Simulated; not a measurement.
Dielectric constant ε0 (ions relaxed) of solids drawn from the class of oxides, at two levels: PBE (PAW), and LDA (plane waves, PAW).

| solid | PBE | LDA | shift (%) |
|---|---|---|---|
| SiO2 (P4₁2₁2, No. 92) | 4.05 | 4.13 | +2.0 |
| α-quartz (SiO2) | 4.64 | 4.75 | +2.4 |
| anatase TiO2 (metastable phase) | 63.7 | 44.8 | -30 |
| corundum Ga2O3 (metastable phase) | 16.4 | 14.2 | -13.4 |
| rock-salt BaO | 121 | 94.5 | -22 |
| corundum (α-Al2O3) | 11.0 | 10.0 | -9.1 |
| corundum Cr2O3 | 15.3 | 20.3 | +33 |
| rock-salt CaO | 16.8 | 14.9 | -11.3 |
| rock-salt SrO | 20.9 | 18.5 | -11.5 |
| stishovite (SiO2) | 11.8 | 10.4 | -11.9 |

The shifts run from -30 % to +33 %, with a median of -11.4 %.

Of 10 rows, LDA is the larger in 3 and the smaller in 7.

Database compounds that came out metallic weren't drawn.

The program's runs of these crystals have no spin polarisation, but for corundum Cr2O3.

Density-functional runs with spin start from opposed moments for corundum Cr2O3.

Spin–orbit coupling is left out, also for the solids with elements from indium on (rock-salt BaO); its size isn't shown.

Each level is taken at its own relaxed cell. The program's density-functional and Hartree–Fock values are scalar-relativistic unless marked +SOC, with PAW data made under PBE.
